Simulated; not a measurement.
`ClC1(Cl)CO1` + H₂ → `ClC1CO1` + HCl at 400 K and 1 bar (hydrogenolysis of a C–Cl bond).

Gas-phase electronic energies from the program, PBE0-D4/def2-TZVP geometries. CCSD(T)/CBS is the MP2 limit (def2-TZVPP, def2-QZVPP) plus CCSD(T) − MP2 in def2-TZVPP, frozen cores. This one scheme is used for every species.

```csv
species,CCSD(T)/CBS energy (Eh),H − E (kJ/mol),S (J/(mol·K))
`ClC1(Cl)CO1`,-1071.97713,126.2,330.8
H₂,-1.17544,38.0,139.0
`ClC1CO1`,-612.80515,147.5,298.2
HCl,-460.38127,29.6,195.4
```

H − E and S are ideal-gas, rigid-rotor, harmonic terms from PBE0-D4/def2-TZVP, for one conformer and one mirror image of each species. For small species the MP2-based limit differs from directly extrapolated CCSD(T) by up to some mEh (0.8 for H₂); such offsets cancel only in part. 1 Eh = 2625.50 kJ/mol, R = 8.31446 J/(mol·K).

Problem. By hand: ΔE, ΔH, ΔS and ΔG.

Solution. ΔE = (-612.80515) + (-460.38127) − (-1071.97713) − (-1.17544) = -0.03385 Eh = -88.9 kJ/mol. Δ(H − E) = 147.5 + 29.6 − 126.2 − 38.0 = 12.9, so ΔH = -76.0 kJ/mol. ΔS = 298.2 + 195.4 − 330.8 − 139.0 = 23.8 J/(mol·K). ΔG = -76.0 − 400 × (23.8)/1000 = -85.5 kJ/mol.

Problem. By hand: the equilibrium constant, and the temperature at which ΔG would vanish if ΔH and ΔS stayed fixed.

Solution. log₁₀ K = −ΔG/(RT ln 10) = 11.2. ΔH and −TΔS have one sign here, so there is no such temperature.

ΔH outweighs TΔS. A doubt of 5 kJ/mol in ΔE shifts log₁₀ K by 0.7 here. Other conformers and mirror images would add mixing entropy, several J/(mol·K) or more a flexible species. These are equilibria of isolated gas molecules and say nothing of rates. Largest T1 diagnostic: 0.011 (customary marks: 0.02 for closed shells, 0.045 for open ones).

Wall-clock times of runs on species here (2 to 7 atoms): CCSD(T)/def2-QZVPP single point (2 runs), 0.15 to 0.95 s each on 2 threads; PBE0-D4/def2-TZVP relaxation (4 runs), 0.15 to 40 s each on 2 to 4 threads; CCSD(T)/def2-TZVPP single point (4 runs), 0.1 s to 1.9 min each on 2 to 4 threads; PBE0-D4/def2-TZVP vibrational analysis (4 runs), 0.15 s to 2.3 min each on 2 to 4 threads. The processor was Arm Neoverse V2 (where recorded). Some hosts were shared, and the program was a development build.
